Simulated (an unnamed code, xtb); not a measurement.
# Ranking isomers of C4H5O−

4 gas-phase structures of C4H5O−, from a drawn sample of its isomers (lower ones may exist). Each was relaxed with GFN2-xTB:

A. `C=CC(=C)[O-]`, a singlet
B. `C=C/C=C\[O-]`, a singlet
C. `C#CCC[O-]`, a singlet
D. `[O-][C@@H]1C=CC1`, a singlet

Question: Estimate their order in r2SCAN-D4/def2-SVPD energy at these geometries, lowest first.

Answer: Calculated order at r2SCAN-D4/def2-SVPD: B (0.0), A (9.5), D (42.6), C (49.7) kcal/mol.

Energies above the lowest of each column, in kcal/mol; the last columns are at PBE-D3(BJ)/def2-SVPD geometries and were run for some of them only (a dash: not run or not comparable):

| structure | GFN2-xTB | HF/STO-3G | r2SCAN-D4/def2-SVPD | PBE-D3(BJ)/def2-SVPD | CCSD(T)/def2-SVPD + ΔMP2/def2-TZVPPD |
| --- | --- | --- | --- | --- | --- |
| B | 0.0 | 0.0 | 0.0 | 0.0 | 0.0 |
| A | 13.4 | 21.1 | 9.5 | 10.1 | 5.5 |
| D | 28.0 | 44.5 | 42.6 | 40.0 | 38.3 |
| C | 38.9 | 62.6 | 49.7 | – | – |

Every level run on B puts it lowest or level with the lowest. Flexible structures stand in one conformer each, not always the lowest. Frequencies (GFN2-xTB) were run for A, B, D alone. ΔMP2 is the change of the MP2 energy from the smaller to the larger basis.

Over these structures GFN2-xTB departs from r2SCAN-D4/def2-SVPD by 7.3 kcal/mol on average once a common shift is removed. The r2SCAN-D4/def2-SVPD energy: about 1.2 s on a shared host (unnamed code).

Hardware used for the timed runs behind this: 4 threads of Arm Neoverse V2. The machines were shared, and the unnamed code was a development build.
